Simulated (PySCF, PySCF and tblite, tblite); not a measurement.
# (CH3CH2)2CHF (C5H11F): conformers and averaged spectra, part 2 of 4

PySCF and tblite. Atoms count from 0. Earlier steps stand in the parts before.

## Step 6: Shieldings, conformer 2: PBE0/pcSseg-1

The job: settings as JSON, then the geometry in Å.

```
{"job": {"xc": "PBE0", "basis": "pcSseg-1", "kind": "nmr", "pop": false}, "charge": 0, "multiplicity": 1}
C      2.531347     0.252476     0.054613
C      1.256570    -0.506478    -0.296065
C      0.007512     0.224262     0.190520
F      0.055168     0.303138     1.574571
C     -1.288048    -0.477230    -0.209790
C     -2.518607     0.311351     0.223577
H      3.406430    -0.311808    -0.257613
H      2.586681     0.412724     1.128490
H      2.549355     1.221134    -0.440554
H      1.279687    -1.495497     0.165951
H      1.181529    -0.634844    -1.376959
H      0.007790     1.265422    -0.159761
H     -1.302903    -1.464880     0.255299
H     -1.288719    -0.608605    -1.292933
H     -2.498097     0.474675     1.298230
H     -3.425348    -0.233123    -0.027544
H     -2.547345     1.279311    -0.272334
```

Standard output:

```text
coarse grid: 13336 points
cycle   1  E = -296.5233735603  dE =  3.883e-01  |g| = 5.572e-01  |ddm| = 3.330e+00
cycle   2  E = -296.4973143097  dE =  2.606e-02  |g| = 7.132e-01  |ddm| = 8.862e-01
cycle   3  E = -296.5871030312  dE = -8.979e-02  |g| = 7.107e-02  |ddm| = 4.955e-01
cycle   4  E = -296.5879045165  dE = -8.015e-04  |g| = 2.863e-02  |ddm| = 6.220e-02
cycle   5  E = -296.5880728481  dE = -1.683e-04  |g| = 3.219e-03  |ddm| = 2.298e-02
cycle   6  E = -296.5880748150  dE = -1.967e-06  |g| = 6.370e-04  |ddm| = 2.684e-03
final grid: 126736 points
cycle   7  E = -296.6324518233  dE = -5.031e-05  |g| = 9.175e-03  |ddm| = 2.916e-02
cycle   8  E = -296.6324441077  dE =  7.716e-06  |g| = 1.124e-02  |ddm| = 1.555e-02
cycle   9  E = -296.6324724465  dE = -2.834e-05  |g| = 1.181e-03  |ddm| = 8.046e-03
cycle  10  E = -296.6324726554  dE = -2.089e-07  |g| = 2.283e-04  |ddm| = 8.808e-04
cycle  11  E = -296.6324726637  dE = -8.255e-09  |g| = 3.060e-05  |ddm| = 1.550e-04
cycle  12  E = -296.6324726639  dE = -1.967e-10  |g| = 9.133e-06  |ddm| = 3.616e-05
converged SCF energy = -296.6324726639

GIAO shielding tensors (ppm)
atom      isotropic    diamagn.    paramagn.     s11        s22        s33       span
  0 C      173.735     245.675     -71.940    160.025    173.790    187.390     27.365
  1 C      152.424     249.054     -96.630    139.197    146.527    171.549     32.352
  2 C       87.227     246.292    -159.065     58.561     82.349    120.770     62.208
  3 F      395.637     476.682     -81.045    363.319    369.692    453.902     90.583
  4 C      152.427     249.047     -96.620    139.199    146.516    171.566     32.366
  5 C      173.734     245.677     -71.943    160.025    173.782    187.396     27.371
  6 H       30.612      27.684       2.928     25.872     27.914     38.050     12.179
  7 H       30.123      29.398       0.725     25.211     29.653     35.506     10.295
  8 H       30.833      29.494       1.339     26.646     28.681     37.173     10.527
  9 H       30.083      31.926      -1.842     25.707     30.374     34.169      8.462
 10 H       30.438      32.219      -1.781     25.256     30.794     35.264     10.007
 11 H       27.556      33.478      -5.922     25.325     27.310     30.032      4.707
 12 H       30.085      31.926      -1.841     25.711     30.375     34.170      8.459
 13 H       30.437      32.216      -1.779     25.253     30.797     35.261     10.008
 14 H       30.124      29.395       0.729     25.214     29.652     35.506     10.292
 15 H       30.612      27.678       2.933     25.871     27.914     38.050     12.180
 16 H       30.834      29.492       1.342     26.646     28.682     37.174     10.528
```

Wall time 17 s (1 thread of Arm Neoverse V1, shared host); peak memory 0.84 GiB.

This run: HOMO -8.82 eV, LUMO 1.55 eV; dipole 1.73 D.

## Step 7: Shieldings, conformer 3: PBE0/pcSseg-1

The job: settings as JSON, then the geometry in Å.

```
{"job": {"xc": "PBE0", "basis": "pcSseg-1", "kind": "nmr", "pop": false}, "charge": 0, "multiplicity": 1}
C      2.136886     0.227874     0.651641
C      1.305748    -0.827075    -0.070480
C     -0.086433    -0.333414    -0.466058
F      0.054904     0.677494    -1.405912
C     -0.924888     0.194719     0.694638
C     -2.368566     0.448702     0.275602
H      2.159326     1.146078     0.069845
H      3.157691    -0.124554     0.777613
H      1.727530     0.444809     1.634850
H      1.188851    -1.712795     0.556173
H      1.823610    -1.125205    -0.984781
H     -0.626824    -1.136510    -0.987096
H     -0.482645     1.126850     1.047906
H     -0.891519    -0.535400     1.504791
H     -2.935216     0.869713     1.102389
H     -2.847251    -0.477663    -0.035344
H     -2.398203     1.148404    -0.556078
```

Standard output:

```text
coarse grid: 13336 points
cycle   1  E = -296.5223617065  dE =  3.913e-01  |g| = 5.590e-01  |ddm| = 3.327e+00
cycle   2  E = -296.4950413700  dE =  2.732e-02  |g| = 7.183e-01  |ddm| = 9.063e-01
cycle   3  E = -296.5864086703  dE = -9.137e-02  |g| = 6.828e-02  |ddm| = 5.135e-01
cycle   4  E = -296.5871202078  dE = -7.115e-04  |g| = 2.970e-02  |ddm| = 6.187e-02
cycle   5  E = -296.5873005777  dE = -1.804e-04  |g| = 3.444e-03  |ddm| = 2.449e-02
cycle   6  E = -296.5873028704  dE = -2.293e-06  |g| = 8.105e-04  |ddm| = 3.361e-03
final grid: 126736 points
cycle   7  E = -296.6310947322  dE = -5.031e-05  |g| = 9.101e-03  |ddm| = 3.090e-02
cycle   8  E = -296.6310860776  dE =  8.655e-06  |g| = 1.133e-02  |ddm| = 1.553e-02
cycle   9  E = -296.6311148841  dE = -2.881e-05  |g| = 1.147e-03  |ddm| = 8.314e-03
cycle  10  E = -296.6311150795  dE = -1.954e-07  |g| = 2.517e-04  |ddm| = 9.149e-04
cycle  11  E = -296.6311150896  dE = -1.011e-08  |g| = 3.777e-05  |ddm| = 1.851e-04
cycle  12  E = -296.6311150899  dE = -2.946e-10  |g| = 1.151e-05  |ddm| = 4.552e-05
converged SCF energy = -296.6311150899

GIAO shielding tensors (ppm)
atom      isotropic    diamagn.    paramagn.     s11        s22        s33       span
  0 C      178.900     247.440     -68.540    171.512    179.246    185.943     14.431
  1 C      154.175     248.431     -94.256    141.183    151.731    169.613     28.430
  2 C       89.311     244.213    -154.902     59.525     79.570    128.837     69.311
  3 F      397.315     476.759     -79.444    367.102    393.606    431.239     64.136
  4 C      156.725     250.297     -93.572    143.499    155.964    170.711     27.213
  5 C      173.075     245.489     -72.414    158.922    172.880    187.422     28.499
  6 H       30.416      30.331       0.085     25.655     29.762     35.833     10.178
  7 H       30.805      28.120       2.685     26.054     27.987     38.376     12.322
  8 H       30.793      30.624       0.169     25.834     30.274     36.271     10.437
  9 H       30.415      31.428      -1.013     26.596     28.673     35.976      9.380
 10 H       29.661      30.629      -0.968     24.921     28.447     35.616     10.696
 11 H       27.107      32.260      -5.153     25.215     26.290     29.816      4.601
 12 H       29.927      32.708      -2.781     24.869     31.009     33.904      9.036
 13 H       30.617      32.460      -1.843     25.025     31.192     35.634     10.609
 14 H       30.542      27.983       2.559     25.734     27.970     37.921     12.187
 15 H       30.834      29.258       1.576     26.617     28.544     37.342     10.725
 16 H       30.192      29.410       0.782     25.318     29.484     35.773     10.454
```

Run time: 18 s. Hardware: 1 thread of Arm Neoverse V1, shared host; peak memory 0.83 GiB.

In short: HOMO -8.81 eV, LUMO 1.48 eV; dipole 1.74 D.

## Step 8: Shieldings, conformer 4: PBE0/pcSseg-1

The job: settings as JSON, then the geometry in Å.

```
{"job": {"xc": "PBE0", "basis": "pcSseg-1", "kind": "nmr", "pop": false}, "charge": 0, "multiplicity": 1}
C      1.921455     0.469571     0.242188
C      1.073679    -0.605454    -0.424107
C     -0.150225    -0.985817     0.405820
F     -0.778285    -2.050836    -0.227077
C     -1.181925     0.121915     0.619655
C     -1.683027     0.746508    -0.677957
H      2.198123     0.168518     1.250367
H      1.385188     1.413179     0.299273
H      2.832242     0.631142    -0.328955
H      1.670597    -1.510131    -0.561071
H      0.749035    -0.274982    -1.411229
H      0.169355    -1.379177     1.381761
H     -0.743239     0.883537     1.265260
H     -2.027191    -0.321176     1.151283
H     -2.017818    -0.030778    -1.360704
H     -0.903552     1.328567    -1.163000
H     -2.521412     1.407443    -0.471418
```

Standard output:

```text
coarse grid: 13336 points
cycle   1  E = -296.5221436617  dE =  3.918e-01  |g| = 5.564e-01  |ddm| = 3.324e+00
cycle   2  E = -296.4967365686  dE =  2.541e-02  |g| = 7.093e-01  |ddm| = 9.277e-01
cycle   3  E = -296.5851935259  dE = -8.846e-02  |g| = 6.380e-02  |ddm| = 5.240e-01
cycle   4  E = -296.5857823683  dE = -5.888e-04  |g| = 3.070e-02  |ddm| = 6.028e-02
cycle   5  E = -296.5859763376  dE = -1.940e-04  |g| = 3.621e-03  |ddm| = 2.677e-02
cycle   6  E = -296.5859789963  dE = -2.659e-06  |g| = 9.222e-04  |ddm| = 4.066e-03
final grid: 126736 points
cycle   7  E = -296.6305132401  dE = -6.097e-05  |g| = 9.547e-03  |ddm| = 3.344e-02
cycle   8  E = -296.6305022569  dE =  1.098e-05  |g| = 1.217e-02  |ddm| = 1.650e-02
cycle   9  E = -296.6305350928  dE = -3.284e-05  |g| = 1.240e-03  |ddm| = 9.160e-03
cycle  10  E = -296.6305353211  dE = -2.283e-07  |g| = 3.037e-04  |ddm| = 1.100e-03
cycle  11  E = -296.6305353358  dE = -1.475e-08  |g| = 4.905e-05  |ddm| = 2.308e-04
cycle  12  E = -296.6305353363  dE = -5.145e-10  |g| = 1.302e-05  |ddm| = 5.884e-05
converged SCF energy = -296.6305353363

GIAO shielding tensors (ppm)
atom      isotropic    diamagn.    paramagn.     s11        s22        s33       span
  0 C      176.135     248.563     -72.429    169.429    172.037    186.938     17.509
  1 C      159.299     248.919     -89.620    141.095    162.059    174.744     33.650
  2 C       89.984     243.798    -153.814     54.728     73.412    141.813     87.086
  3 F      379.939     474.822     -94.883    327.417    379.636    432.766    105.349
  4 C      159.106     249.252     -90.146    151.199    154.818    171.302     20.104
  5 C      180.238     247.727     -67.489    174.638    179.527    186.550     11.913
  6 H       31.063      30.134       0.930     26.913     28.756     37.521     10.608
  7 H       31.065      31.394      -0.329     26.052     30.918     36.225     10.173
  8 H       30.573      28.657       1.915     25.989     27.558     38.170     12.181
  9 H       29.917      30.539      -0.623     24.950     29.062     35.738     10.788
 10 H       29.923      32.203      -2.280     26.685     29.675     33.410      6.725
 11 H       26.987      31.223      -4.236     24.362     27.004     29.595      5.233
 12 H       30.219      32.119      -1.900     26.625     28.922     35.110      8.485
 13 H       29.780      30.398      -0.617     24.920     28.370     36.050     11.130
 14 H       30.473      29.984       0.490     25.626     29.412     36.381     10.756
 15 H       30.847      31.174      -0.327     25.709     30.565     36.266     10.557
 16 H       30.814      28.644       2.169     26.056     27.916     38.470     12.414
```

It took 18 s on 1 thread of Arm Neoverse V1, shared host; peak memory 0.83 GiB.

In short: HOMO -8.82 eV, LUMO 1.34 eV; dipole 1.85 D.

## Step 9: Shieldings, conformer 5: PBE0/pcSseg-1

The job: settings as JSON, then the geometry in Å.

```
{"job": {"xc": "PBE0", "basis": "pcSseg-1", "kind": "nmr", "pop": false}, "charge": 0, "multiplicity": 1}
C     -1.925088     0.499426    -0.196536
C     -1.079537    -0.513207     0.566954
C      0.117285    -1.023516    -0.241498
F      0.231980    -2.394667    -0.039647
C      1.459429    -0.399323     0.133775
C      1.541744     1.083961    -0.198365
H     -1.338676     1.369778    -0.478334
H     -2.755685     0.831443     0.421754
H     -2.331079     0.052105    -1.101009
H     -1.699866    -1.377119     0.814995
H     -0.731100    -0.078075     1.505431
H     -0.070921    -0.909951    -1.317549
H      2.240341    -0.939954    -0.406209
H      1.627634    -0.554501     1.201829
H      1.328478     1.253145    -1.251704
H      2.541903     1.454931     0.012099
H      0.836162     1.657555     0.396928
```

Standard output:

```text
coarse grid: 13336 points
cycle   1  E = -296.5194019631  dE =  3.884e-01  |g| = 5.554e-01  |ddm| = 3.317e+00
cycle   2  E = -296.4963705608  dE =  2.303e-02  |g| = 7.020e-01  |ddm| = 9.201e-01
cycle   3  E = -296.5817770516  dE = -8.541e-02  |g| = 6.337e-02  |ddm| = 5.103e-01
cycle   4  E = -296.5823770637  dE = -6.000e-04  |g| = 3.032e-02  |ddm| = 6.051e-02
cycle   5  E = -296.5825690393  dE = -1.920e-04  |g| = 3.545e-03  |ddm| = 2.667e-02
cycle   6  E = -296.5825715082  dE = -2.469e-06  |g| = 1.204e-03  |ddm| = 3.881e-03
final grid: 126736 points
cycle   7  E = -296.6271208057  dE = -5.505e-05  |g| = 9.417e-03  |ddm| = 2.998e-02
cycle   8  E = -296.6271096781  dE =  1.113e-05  |g| = 1.212e-02  |ddm| = 1.619e-02
cycle   9  E = -296.6271419522  dE = -3.227e-05  |g| = 1.264e-03  |ddm| = 9.113e-03
cycle  10  E = -296.6271421958  dE = -2.436e-07  |g| = 2.646e-04  |ddm| = 1.099e-03
cycle  11  E = -296.6271422067  dE = -1.093e-08  |g| = 5.163e-05  |ddm| = 1.903e-04
cycle  12  E = -296.6271422073  dE = -5.844e-10  |g| = 1.449e-05  |ddm| = 5.845e-05
converged SCF energy = -296.6271422073

GIAO shielding tensors (ppm)
atom      isotropic    diamagn.    paramagn.     s11        s22        s33       span
  0 C      171.869     247.862     -75.993    160.378    169.025    186.203     25.825
  1 C      151.973     248.850     -96.877    135.329    145.204    175.387     40.057
  2 C       86.479     244.270    -157.791     55.674     69.766    133.996     78.322
  3 F      353.917     473.406    -119.489    290.142    380.748    390.860    100.718
  4 C      151.630     248.016     -96.386    138.617    146.169    170.104     31.487
  5 C      175.731     249.142     -73.410    170.400    173.062    183.733     13.333
  6 H       30.887      31.377      -0.490     25.669     31.386     35.606      9.937
  7 H       30.566      28.672       1.894     26.115     27.486     38.095     11.980
  8 H       30.646      29.907       0.739     26.681     28.472     36.784     10.102
  9 H       29.593      30.679      -1.086     24.887     29.359     34.533      9.646
 10 H       30.094      32.175      -2.080     26.999     29.971     33.313      6.314
 11 H       27.486      31.943      -4.458     25.223     28.067     29.167      3.944
 12 H       29.678      30.226      -0.548     25.042     28.744     35.248     10.206
 13 H       30.135      31.113      -0.977     26.848     28.973     34.585      7.738
 14 H       30.976      30.850       0.126     27.217     28.996     36.716      9.499
 15 H       30.494      28.563       1.931     25.927     27.564     37.992     12.064
 16 H       30.885      31.638      -0.753     26.349     30.584     35.723      9.374
```

It took 17 s on 1 thread of Arm Neoverse V1, shared host; peak memory 0.83 GiB.

This run: HOMO -8.78 eV, LUMO 1.43 eV; dipole 1.90 D.

## Step 10: Couplings, conformer 1: B3LYP/pcJ-1+6-31G*

The job: settings as JSON, then the geometry in Å.

```
{"job": {"xc": "B3LYP", "basis": {"default": "6-31G*", "H": "pcJ-1", "F": "pcJ-1"}, "nuclei": ["H", "F", "P", "Si", "B"], "kind": "j"}, "charge": 0, "multiplicity": 1}
C      2.369681    -0.274896    -0.307558
C      0.967676    -0.543801     0.227378
C      0.086511     0.699595     0.161713
F      0.622414     1.659723     1.010379
C     -1.362145     0.456186     0.582183
C     -2.170070    -0.270329    -0.484849
H      2.831449     0.539023     0.245964
H      2.331631     0.000633    -1.359552
H      2.991573    -1.160642    -0.204515
H      1.027344    -0.866989     1.268703
H      0.494462    -1.336762    -0.352290
H      0.123682     1.147255    -0.840915
H     -1.816377     1.429304     0.781815
H     -1.372122    -0.113322     1.513774
H     -3.203485    -0.370912    -0.163303
H     -1.774307    -1.266053    -0.668205
H     -2.154916     0.284018    -1.420632
```

Standard output:

```text
coarse grid: 13336 points
cycle   1  E = -296.9754903294  dE =  3.455e-01  |g| = 6.200e-01  |ddm| = 3.075e+00
cycle   2  E = -296.9330585812  dE =  4.243e-02  |g| = 8.236e-01  |ddm| = 1.030e+00
cycle   3  E = -297.0553871003  dE = -1.223e-01  |g| = 7.993e-02  |ddm| = 5.550e-01
cycle   4  E = -297.0563307326  dE = -9.436e-04  |g| = 3.660e-02  |ddm| = 7.651e-02
cycle   5  E = -297.0566027241  dE = -2.720e-04  |g| = 3.642e-03  |ddm| = 3.024e-02
cycle   6  E = -297.0566051203  dE = -2.396e-06  |g| = 1.337e-03  |ddm| = 3.719e-03
final grid: 126736 points
cycle   7  E = -297.0277041716  dE = -7.526e-05  |g| = 8.365e-03  |ddm| = 2.213e-02
cycle   8  E = -297.0276922035  dE =  1.197e-05  |g| = 1.155e-02  |ddm| = 1.440e-02
cycle   9  E = -297.0277197998  dE = -2.760e-05  |g| = 1.148e-03  |ddm| = 8.361e-03
cycle  10  E = -297.0277199996  dE = -1.998e-07  |g| = 2.738e-04  |ddm| = 8.639e-04
cycle  11  E = -297.0277200130  dE = -1.343e-08  |g| = 3.975e-05  |ddm| = 1.877e-04
cycle  12  E = -297.0277200134  dE = -3.403e-10  |g| = 1.491e-05  |ddm| = 4.848e-05
converged SCF energy = -297.0277200134

Indirect spin-spin couplings (Hz)
  i      j    bonds     total        FC       PSO       DSO        SD
  3 F    6 H    4      1.368     1.076    -0.649     1.108    -0.166
  3 F    8 H    4      0.266     0.686     0.938    -1.205    -0.153
  3 F    9 H    3     14.051    12.627     1.765     0.107    -0.449
  3 F   10 H    3     36.561    38.395     0.285    -1.979    -0.140
  3 F   11 H    2     55.665    51.586     8.382    -0.684    -3.619
  3 F   12 H    3     18.036    17.424     0.934     0.387    -0.708
  3 F   13 H    3      0.735    -0.037     1.365    -0.310    -0.282
  3 F   14 H    4      3.072     3.365     0.838    -1.221     0.089
  3 F   15 H    4     -2.416    -1.288     0.090    -1.217    -0.001
  3 F   16 H    4     -1.220    -1.067     0.736    -0.879    -0.010
  6 H    7 H    2    -13.507   -12.998     1.998    -2.508         -
  6 H    8 H    2    -14.116   -13.567     2.096    -2.644         -
  6 H    9 H    3      3.703     3.832     0.249    -0.379         -
  6 H   10 H    3     15.036    15.955     1.843    -2.762         -
  6 H   11 H    4     -0.297    -0.230     0.044    -0.112         -
  6 H   12 H    5     -0.258    -0.013     0.809    -1.054         -
  6 H   13 H    5     -0.198     0.018     0.611    -0.828         -
  6 H   14 H    6     -0.190     0.096     0.751    -1.038         -
  6 H   15 H    6     -0.150     0.083     0.590    -0.824         -
  6 H   16 H    6     -0.212    -0.008     0.532    -0.736         -
  7 H    8 H    2    -13.887   -13.344     2.155    -2.698         -
  7 H    9 H    3     13.829    14.751     1.859    -2.781         -
  7 H   10 H    3      4.255     4.337     0.245    -0.327         -
  7 H   11 H    4      0.182    -0.278    -1.172     1.632         -
  7 H   12 H    5     -0.364    -0.090     0.738    -1.013         -
  7 H   13 H    5     -0.236     0.089     0.826    -1.151         -
  7 H   14 H    6     -0.236     0.003     0.588    -0.827         -
  8 H    9 H    3      3.634     3.736     0.227    -0.329         -
  8 H   10 H    3      3.670     3.819     0.346    -0.495         -
  8 H   11 H    4     -0.632    -0.179     1.009    -1.462         -
  8 H   13 H    5     -0.309    -0.094     0.599    -0.814         -
  8 H   14 H    6     -0.180     0.074     0.647    -0.901         -
  8 H   16 H    6     -0.201     0.007     0.516    -0.724         -
  9 H   10 H    2    -14.219   -13.916     1.663    -1.966         -
  9 H   11 H    3      9.971    10.912     1.762    -2.703         -
  9 H   12 H    4     -0.734    -0.349     0.911    -1.296         -
  9 H   13 H    4      0.240    -0.269    -1.198     1.706         -
  9 H   16 H    5     -0.388    -0.022     0.859    -1.225         -
 10 H   11 H    3      0.871     0.963     0.240    -0.333         -
 10 H   12 H    4     -0.290     0.242     1.126    -1.658         -
 10 H   13 H    4     -0.183    -0.214    -0.142     0.174         -
 10 H   15 H    5      0.543    -0.288    -2.061     2.892         -
 11 H   12 H    3      2.241     2.371     0.268    -0.398         -
 11 H   13 H    3     10.557    11.504     1.735    -2.682         -
 11 H   14 H    4     -0.713    -0.285     0.949    -1.378         -
 11 H   15 H    4     -0.269    -0.187     0.113    -0.195         -
 11 H   16 H    4      0.224    -0.286    -1.240     1.750         -
 12 H   13 H    2    -13.470   -13.156     1.641    -1.954         -
 12 H   14 H    3      5.056     5.166     0.251    -0.361         -
 12 H   15 H    3     15.857    16.778     1.868    -2.789         -
 12 H   16 H    3      3.572     3.710     0.333    -0.471         -
 13 H   14 H    3      3.197     3.348     0.325    -0.475         -
 13 H   15 H    3      4.572     4.677     0.254    -0.360         -
 13 H   16 H    3     14.633    15.557     1.878    -2.802         -
 14 H   15 H    2    -14.490   -13.971     2.136    -2.656         -
 14 H   16 H    2    -14.392   -13.846     2.161    -2.707         -
 15 H   16 H    2    -13.044   -12.540     2.062    -2.566         -
```

Wall time 38 s (1 thread of Arm Neoverse V1, shared host); peak memory 0.89 GiB.

Key values: HOMO -8.48 eV, LUMO 1.35 eV; dipole 1.86 D.

[end of part 2 of 4]
